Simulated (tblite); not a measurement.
C5H7N.
Atom-mapped SMILES: `[H]/[N:2]=[CH:3]\[C@:4]12[CH2:5][C@H:6]1[CH2:7]2` (hydrogens: H1 on N2; H8 on C3; H9, H10 on C5; H11 on C6; H12, H13 on C7)

Computed with GFN2-xTB (tblite), gas phase: Langevin dynamics at 400 K from the optimised GFN2-xTB geometry, time step 0.5 fs, friction 0.01 fs⁻¹, 2000 steps. The instantaneous temperature is 2·E(kin)/(3Nk) with all 3N coordinates.

```tsv
t (fs)	T (K)	E(pot) above start (eV)	N2=C3 (Å)	C3–C4 (Å)	C4–C5 (Å)	C5–C6 (Å)	C6–C7 (Å)	H1–N2 (Å)	N2–C3–C4–C5 (°)
0	333	0.000	1.262	1.441	1.507	1.486	1.490	1.020	-179
25	166	0.277	1.251	1.478	1.504	1.513	1.489	1.012	174
50	220	0.456	1.257	1.456	1.539	1.461	1.443	1.049	175
75	264	0.331	1.276	1.435	1.517	1.484	1.495	1.003	-169
100	208	0.475	1.272	1.434	1.533	1.506	1.454	1.018	-160
125	314	0.335	1.246	1.414	1.483	1.498	1.515	1.029	-148
150	224	0.455	1.236	1.495	1.534	1.455	1.520	1.024	-158
175	406	0.366	1.289	1.468	1.492	1.470	1.494	1.031	-170
200	437	0.447	1.332	1.408	1.475	1.519	1.488	1.016	175
225	318	0.517	1.283	1.440	1.540	1.483	1.495	1.043	165
250	358	0.646	1.217	1.406	1.493	1.469	1.496	0.979	162
275	400	0.600	1.268	1.466	1.560	1.466	1.439	1.054	170
300	308	0.456	1.284	1.433	1.518	1.518	1.509	1.006	-170
325	337	0.410	1.247	1.478	1.503	1.508	1.512	1.054	-164
350	339	0.661	1.268	1.475	1.501	1.572	1.533	1.004	-154
375	383	0.527	1.278	1.462	1.559	1.492	1.517	1.034	-161
400	378	0.446	1.275	1.446	1.502	1.469	1.460	1.012	-173
425	406	0.301	1.279	1.479	1.511	1.469	1.497	1.021	-178
450	299	0.541	1.277	1.441	1.506	1.496	1.513	1.021	169
475	274	0.533	1.249	1.442	1.505	1.518	1.470	1.020	144
500	356	0.449	1.262	1.441	1.512	1.531	1.471	1.038	144
525	440	0.466	1.273	1.419	1.542	1.475	1.544	1.003	146
550	316	0.755	1.264	1.490	1.546	1.442	1.492	1.045	137
575	384	0.684	1.258	1.461	1.461	1.515	1.472	1.016	171
600	386	0.596	1.252	1.470	1.469	1.456	1.458	1.039	177
625	428	0.673	1.289	1.444	1.469	1.490	1.406	1.005	-160
650	580	0.481	1.263	1.434	1.503	1.542	1.505	1.033	-160
675	395	0.612	1.270	1.466	1.646	1.468	1.543	1.017	-168
700	445	0.917	1.239	1.409	1.546	1.552	1.486	1.038	-172
725	488	0.692	1.218	1.443	1.496	1.533	1.457	0.954	174
750	429	0.988	1.254	1.483	1.518	1.502	1.565	1.078	165
775	436	0.774	1.326	1.440	1.518	1.499	1.474	0.982	152
800	497	0.602	1.248	1.453	1.480	1.520	1.486	1.058	149
825	432	0.798	1.222	1.531	1.534	1.533	1.467	0.993	153
850	746	0.456	1.262	1.471	1.496	1.509	1.466	1.050	165
875	381	0.946	1.291	1.375	1.525	1.437	1.493	1.009	167
900	460	0.888	1.246	1.419	1.630	1.460	1.463	1.034	168
925	570	0.760	1.233	1.406	1.473	1.524	1.465	0.998	180
950	584	0.686	1.301	1.399	1.507	1.460	1.563	1.061	-173
975	520	0.628	1.312	1.444	1.490	1.449	1.574	1.046	-150
1000	359	0.938	1.225	1.508	1.442	1.479	1.550	1.026	-141
```

Question: From 500 fs on, how do temperature and potential energy compare with equipartition?

Answer: The mean temperature of these 21 frames is 459 K against the target 400 K, and the mean potential energy 0.70 eV against 33 × kT/2 = 0.57 eV for 33 classical harmonic modes. For 13 atoms in a canonical ensemble the temperature itself scatters by T·√(2/(3N)) = 91 K; here its standard deviation is 97 K. The whole run lasts only 10 friction times of 100 fs, so these averages carry a wide statistical error.

Question: What are the kinetic and total energies of the listed frame with the highest potential energy?

Answer: The one at 750 fs, 0.988 eV above the start. Its kinetic energy is 3NkT/2 = 0.721 eV at 429 K, so the sum is 1.71 eV; over the listed frames the sum runs from 0.56 to 1.72 eV, since the thermostat adds and removes energy.

Question: How much do the listed bonds fluctuate from 500 fs on?

Answer: 
| bond | at the start (Å) | mean (Å) | standard deviation (Å) |
| --- | --- | --- | --- |
| N2=C3 | 1.262 | 1.262 | 0.028 |
| C3–C4 | 1.441 | 1.448 | 0.036 |
| C4–C5 | 1.507 | 1.514 | 0.049 |
| C5–C6 | 1.486 | 1.494 | 0.035 |
| C6–C7 | 1.490 | 1.495 | 0.043 |
| H1–N2 | 1.020 | 1.025 | 0.029 |

The motion is classical and holds no zero-point motion.

What follows is the cost of the whole dynamics run. The run took 6.4 s wall on one thread of an Arm Neoverse V2, on a shared host, and the process peaked at 0.18 GiB of memory.
